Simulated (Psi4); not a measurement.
# CH4BN− (SMILES [BH2-]N=C): UB3LYP/cc-pVTZ (sweep point 2)

Aim: the vertical ionisation energy of CH4BN− at UB3LYP/cc-pVTZ (sweep point 2), from 2 runs. 

Program for the calculation: Psi4 1.11.

## Step 1: Starting point

CH4BN−: 7 atoms, total charge -1, spin state doublet. SMILES: `[BH2-]N=C`. The coordinates come from a GFN2-xTB relaxation.

Bond lengths: B1–N2 1.382 Å, N2–C3 1.318 Å, B1–H4 1.209 Å, B1–H5 1.229 Å, C3–H6 1.094 Å, C3–H7 1.107 Å. Angles: B1–N2–C3 128.2°, N2–B1–H4 118.6°, N2–B1–H5 125.5°, N2–C3–H6 119.5°, N2–C3–H7 125.4°, H4–B1–H5 115.9°, H6–C3–H7 115.1°.

## Step 2: A single-point energy at UB3LYP/cc-pVTZ (sweep point 2)

The input, input.in:

```
memory 1.6 GB

molecule geom {
  -1 2
  B     -1.011090     0.215890    -0.617010
  N     -0.097100    -0.638420    -0.029460
  C      1.002760    -0.329310     0.627020
  H     -2.029390    -0.250170    -1.073600
  H     -0.873010     1.431100    -0.742340
  H      1.699810    -1.122220     0.913860
  H      1.308010     0.693130     0.921530
  units angstrom
  symmetry c1
}

set globals {
  basis                cc-pVTZ
  reference            uks
  puream               true
  scf_type             pk
  dft_radial_points    99
  dft_spherical_points 590
  maxiter              150
}

E = energy('b3lyp')
```

On the command line:

```sh
$ psi4 -i input.in -o input.out -n 1
```

input.out:

```text
[...]
  Running in c1 symmetry.
[...]
  Nuclear repulsion =   58.497481860696723
[...]
  Multiplicity = 2
[...]
  Nalpha       = 12
  Nbeta        = 11
[...]
    Number of basis functions: 146
[...]
   @UKS iter   1:  -119.66916842600662   -2.94504e-01   6.40493e-03 ADIIS/DIIS
[...]
   @UKS iter  10:  -120.14054290430552   -1.28411e-07   5.18010e-07 DIIS
[...]
   @S^2 Observed:                7.604156187E-01
[...]
    Orbital Energies [Eh]
    ---------------------
    Alpha Occupied:
       1A    -14.059413     2A     -9.982596     3A     -6.490773
       4A     -0.644950     5A     -0.411913     6A     -0.281305
       7A     -0.228483     8A     -0.184326     9A     -0.130139
      10A     -0.104941    11A     -0.009784    12A      0.060848
    Alpha Virtual:
      13A      0.223482    14A      0.227253    15A      0.272178
      16A      0.290841    17A      0.304346    18A      0.348744
      19A      0.360248    20A      0.378596    21A      0.408225
      22A      0.425612    23A      0.500620    24A      0.510911
      25A      0.561089    26A      0.578150    27A      0.599577
[...]
  @UKS Final Energy:  -120.14054290430552
   => Energetics <=
    Nuclear Repulsion Energy =             58.4974818606967233
    One-Electron Energy =                -281.8311885487536301
    Two-Electron Energy =                 117.8332741913490480
    DFT Exchange-Correlation Energy =     -14.6401104075976640
    Empirical Dispersion Energy =           0.0000000000000000
    VV10 Nonlocal Energy =                  0.0000000000000000
    Total Energy =                       -120.1405429043055193
[...]
 Multipole Moments:
 ------------------------------------------------------------------------------------
     Multipole            Electronic (a.u.)      Nuclear  (a.u.)        Total (a.u.)
 ------------------------------------------------------------------------------------
 L = 1.  Multiply by 2.5417464519 to convert [e a0] to [Debye]
 Dipole X            :         -0.2333597            1.0872794            0.8539196
 Dipole Y            :         -1.3195074            1.1648336           -0.1546738
 Dipole Z            :         -0.0555367            0.5836996            0.5281629
 Magnitude           :                                                    1.0159029
[...]
```

Run time: 28 s. Hardware: 1 thread of AMD EPYC 9R45 (Zen 5), shared host; peak memory 1.2 GiB.

## Step 3: Singlet neutral CH4BN, same level

The input, calc.inp:

```
memory 1600 mb

molecule geom {
  0 1
  B     -1.011090     0.215890    -0.617010
  N     -0.097100    -0.638420    -0.029460
  C      1.002760    -0.329310     0.627020
  H     -2.029390    -0.250170    -1.073600
  H     -0.873010     1.431100    -0.742340
  H      1.699810    -1.122220     0.913860
  H      1.308010     0.693130     0.921530
  symmetry c1
}

set {
  puream               true
  scf_type             pk
  dft_radial_points    99
  dft_spherical_points 590
}

result = energy('b3lyp/cc-pVTZ')
print_variables()
```

On the command line:

```sh
$ psi4 -n 1 calc.inp calc.out
```

calc.out:

```text
[...]
  Running in c1 symmetry.
[...]
  Nuclear repulsion =   58.497481860696723
[...]
  Multiplicity = 1
[...]
  Nalpha       = 11
  Nbeta        = 11
[...]
    Number of basis functions: 146
[...]
   @RKS iter   1:  -119.84675695136697   -4.72092e-01   5.14569e-03 DIIS/ADIIS
[...]
   @RKS iter   9:  -120.11648121190323   -6.19576e-08   4.31423e-07 DIIS
[...]
    Orbital Energies [Eh]
    ---------------------
    Doubly Occupied:
       1A    -14.317587     2A    -10.271110     3A     -6.757498
       4A     -0.905778     5A     -0.662285     6A     -0.530677
       7A     -0.476931     8A     -0.418741     9A     -0.368976
      10A     -0.338984    11A     -0.248615
[...]
  @RKS Final Energy:  -120.11648121190323
   => Energetics <=
    Nuclear Repulsion Energy =             58.4974818606967233
    One-Electron Energy =                -276.2482153244907295
    Two-Electron Energy =                 112.0602245223217039
    DFT Exchange-Correlation Energy =     -14.4259722704309272
    Empirical Dispersion Energy =           0.0000000000000000
    VV10 Nonlocal Energy =                  0.0000000000000000
    Total Energy =                       -120.1164812119032348
[...]
 Multipole Moments:
 ------------------------------------------------------------------------------------
     Multipole            Electronic (a.u.)      Nuclear  (a.u.)        Total (a.u.)
 ------------------------------------------------------------------------------------
 L = 1.  Multiply by 2.5417464519 to convert [e a0] to [Debye]
 Dipole X            :         -0.2666925            1.0872794            0.8205869
 Dipole Y            :         -0.9572749            1.1648336            0.2075587
 Dipole Z            :         -0.0695985            0.5836996            0.5141011
 Magnitude           :                                                    0.9903248
[...]
```

Run time: 17 s. Hardware: 1 thread of AMD EPYC 9R45 (Zen 5), shared host; peak memory 1.2 GiB.

## Step 4: What came out

Level: UB3LYP/cc-pVTZ (sweep point 2).

| quantity | value |
| --- | --- |
| doublet CH4BN−: total energy | -120.14054 Eh |
| doublet CH4BN−: HOMO energy (highest over α and β) | 1.66 eV |
| doublet CH4BN−: LUMO energy (lowest over α and β) | 4.28 eV |
| doublet CH4BN−: ⟨S²⟩ | 0.760 |
| singlet neutral CH4BN: total energy | -120.11648 Eh |
| singlet neutral CH4BN: dipole moment | 2.52 D |
| singlet neutral CH4BN: HOMO energy | -6.77 eV |
| singlet neutral CH4BN: LUMO energy | -2.98 eV |
| singlet neutral CH4BN: HOMO–LUMO gap | 3.79 eV |
| vertical detachment energy (to the singlet neutral) | 0.655 eV |

**Reading.** The vertical ionisation energy comes to 0.65 eV (63.2 kJ/mol). Only the singlet of the ionised species was computed; a triplet could lie lower. The HOMO (doublet CH4BN−) lies at positive energy, 1.66 eV; only total energies tell whether the electron is bound.
